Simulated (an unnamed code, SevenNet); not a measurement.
For 1T (CdI2-type) TaS2 (undistorted form, which takes a superstructure on cooling), the machine-learned potential SevenNet-l3i5 (trained on PBE and PBE+U data) gives:

| Quantity | Result |
|---|---|
| equilibrium lattice constant a | 3.376 Å |
| lattice parameter c | 6.715 Å |

What does PBE-D3(BJ) in the unnamed code (plane waves, PAW) give for the same quantities?


- lattice constant a: 3.329 Å (drops by 1.4 %)
- lattice parameter c: 5.788 Å (falls by 14 %)

Changes are worked out from the printed values.

Unless a cell is named, each level is at its own relaxed cell (SevenNet-l3i5 22.10, PBE-D3(BJ) 18.52 Å³/atom).

Levels without +SOC leave out spin–orbit coupling, which shifts energies and cells of such heavy elements.

Caveats: SevenNet-l3i5 learnt from data without a dispersion correction, which binds the layers too weakly; its longer c is a wider gap between the layers, not another structure. The unnamed code's density-functional and Hartree–Fock values are scalar-relativistic unless marked +SOC, with PAW data made under PBE.

The unnamed code is a program for electronic structure.
